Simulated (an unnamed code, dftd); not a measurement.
Reaction: HOCl (SMILES OCl) → HO (SMILES [OH], doublet) + Cl (doublet) (the Cl-O bond breaks)
Each species at its own B3LYP-D3(BJ)/def2-TZVP minimum (unnamed code).

Quantity: bond dissociation energy (enthalpy at 298 K, B3LYP-D3(BJ) rigid-rotor harmonic-oscillator terms), in kcal/mol. Radicals and triplets start from unrestricted determinants; spin-orbit coupling is neglected. Correlated methods leave the cores frozen. Rows without X2C or -DK are non-relativistic. CBS(X,Y): correlation extrapolated as X^-3, Hartree-Fock from the larger set (Q,5: extrapolated as (X+1)exp(-9√X)). A bracket is a step between two methods taken in the basis named. Functionals run without relativity, which enters their misses. Double hybrids freeze cores in their MP2 part. '+ core + X2C': CCSD(T) terms for core correlation (cc-pwCVTZ, 1s frozen past Ne) and scalar relativity (cc-pVTZ-DK).

Compared with CCSD(T)/CBS(cc-pV(Q+d)Z,cc-pV(5+d)Z) + [CCSDT(Q) - CCSD(T)]/cc-pV(T+d)Z + [CCSDTQ - CCSDT(Q)]/cc-pV(D+d)Z + core + X2C (unnamed code): 57.2 kcal/mol.

Costs are rough ratios of core time, to one figure, on one kind of shared machine, summed over the single points of the molecules; atoms, geometries and frequencies are left out. The first row took roughly 3 core seconds; short runs hold start-up time.

```json
[
 {"level": "B3LYP-D4/def2-TZVPD", "program": "unnamed code + dftd4", "cost relative to the first row": "1", "difference (kcal/mol)": "-3.7"},
 {"level": "r2SCANh-D4/def2-TZVPD", "program": "unnamed code + dftd4", "cost relative to the first row": "1", "difference (kcal/mol)": "-4.9"},
 {"level": "r2SCANh/def2-TZVPD", "program": "unnamed code", "cost relative to the first row": "1", "difference (kcal/mol)": "-5.0"},
 {"level": "B2GP-PLYP/def2-TZVPD", "program": "unnamed code", "cost relative to the first row": "2", "difference (kcal/mol)": "-4.6"},
 {"level": "CCSD(T)/cc-pV(Q+d)Z", "program": "unnamed code", "cost relative to the first row": "9", "difference (kcal/mol)": "-2.3"},
 {"level": "CCSDT(Q)/cc-pV(D+d)Z", "program": "unnamed code", "cost relative to the first row": "10", "difference (kcal/mol)": "-12.9"},
 {"level": "CCSDT(Q)/cc-pV(T+d)Z", "program": "unnamed code", "cost relative to the first row": "90", "difference (kcal/mol)": "-4.6"}
]
```

The dearest row costs roughly 90 times the first. Costs within a factor of two don't rank. The table holds for this case alone.
